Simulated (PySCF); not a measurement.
# CH2O (SMILES [CH2][O]) at ROCCSD(T)/STO-6G

What is the energy change on altering one bond length of CH2O at ROCCSD(T)/STO-6G? Input form: a Python script.

The results are computed with PySCF 2.14.0.

8 further runs of the same task are left out: 8 set aside as unsound or not needed.

## 1. The system as given

CH2O has 4 atoms, charge 0, and is taken as a triplet. As SMILES, `[CH2][O]`. The coordinates come from a GFN2-xTB relaxation.

Bond lengths: C1–O2 1.274 Å, C1–H3 1.103 Å, C1–H4 1.103 Å. Angles: O2–C1–H3 116.8°, O2–C1–H4 116.8°, H3–C1–H4 107.0°.

## 2. The energy at ROCCSD(T)/STO-6G

calc.py

```python
from pyscf import gto, cc

mol = gto.M(
    atom=[
    ('C', (0.053560, -0.032980, -0.216490)),
    ('O', (0.971140, 0.673500, 0.315200)),
    ('H', (-0.951980, 0.417180, -0.270270)),
    ('H', (-0.072720, -1.057700, 0.171560)),
],
    max_memory=1860,
    spin=2,
    charge=0,
    verbose=3,
    basis='sto-6g',
)

mf = mol.ROHF()
mf.conv_tol = 1e-10
mf.kernel()
if not mf.converged:
    mf = mf.newton().run(mf.mo_coeff, mf.mo_occ)

mycc = cc.CCSD(mf, frozen=2)
mycc.kernel()
e_t = mycc.ccsd_t()
e_final = mycc.e_tot + e_t
print('Final energy', e_final)
```

Started as:

```
$ OMP_NUM_THREADS=1 python calc.py
```

The log of the run:

```text
converged SCF energy = -113.39693324181

WARN: RCCSD method does not support ROHF method. ROHF object is converted to UHF object and UCCSD method is called.

E(UCCSD) = -113.4807684687985  E_corr = -0.08383522698855995
UCCSD(T) correction = -0.00116305627035127
Final energy -113.48193152506886
```

It took 0.91 s on 1 thread of Arm Neoverse V1, shared host; peak memory 0.12 GiB.

## 3. The distorted shape at the same level

run.py

```python
from pyscf import gto, scf, cc

molecule = gto.Mole()
molecule.atom = 'C 0.254649 -0.123004 -0.205735; O 1.172229 0.583476 0.325955; H -0.951980 0.417180 -0.270270; H 0.128369 -1.147724 0.182315'
molecule.max_memory = 1860
molecule.verbose = 3
molecule.charge = 0
molecule.spin = 2
molecule.basis = 'sto-6g'
molecule.build()

myscf = scf.ROHF(molecule)
myscf.conv_tol = 1e-10
myscf.kernel()
if not myscf.converged:
    myscf = myscf.newton().run(myscf.mo_coeff, myscf.mo_occ)

mycc = cc.CCSD(myscf, frozen=2)
mycc.kernel()
e_t = mycc.ccsd_t()
e_tot = mycc.e_tot + e_t
print('E = %.10f Eh' % e_tot)
```

Started as:

```
$ OMP_NUM_THREADS=1 python run.py
```

The log of the run:

```text
converged SCF energy = -113.365457826041

WARN: RCCSD method does not support ROHF method. ROHF object is converted to UHF object and UCCSD method is called.

E(UCCSD) = -113.4615139575069  E_corr = -0.0960561314656701
UCCSD(T) correction = -0.00159756309460686
E = -113.4631115206 Eh
```

It took 0.95 s on 1 thread of Arm Neoverse V1, shared host; peak memory 0.12 GiB.

## 4. What came out

At ROCCSD(T)/STO-6G, 2 core orbitals frozen:

| quantity | value |
| --- | --- |
| first shape: total energy | -113.48193 Eh |
| first shape: dipole moment (Hartree–Fock density) | 0.95 D |
| first shape: correlation energy (2 core orbitals frozen) | -85.0 mEh |
| first shape: (T) correction | -1.16 mEh |
| first shape: ⟨S²⟩ of the reference determinant | 2.000 |
| first shape: T1 diagnostic | 0.023 |
| distorted shape: total energy | -113.46311 Eh |
| distorted shape: dipole moment (Hartree–Fock density) | 0.94 D |
| distorted shape: correlation energy (2 core orbitals frozen) | -97.7 mEh |
| distorted shape: (T) correction | -1.60 mEh |
| distorted shape: ⟨S²⟩ of the reference determinant | 2.000 |
| distorted shape: T1 diagnostic | 0.027 |
| energy change with the C1–H3 bond stretched from 1.103 to 1.324 Å | 0.512 eV |

What this shows: With the C1–H3 bond stretched from 1.103 to 1.324 Å the energy rises by 0.51 eV (11.8 kcal/mol). The first shape isn't relaxed at this level, so the change isn't measured from a minimum. The minimal basis adds a large error of its own. The triples (first shape) make up 1.4 % of the correlation energy. The triples (distorted shape) make up 1.6 % of the correlation energy.
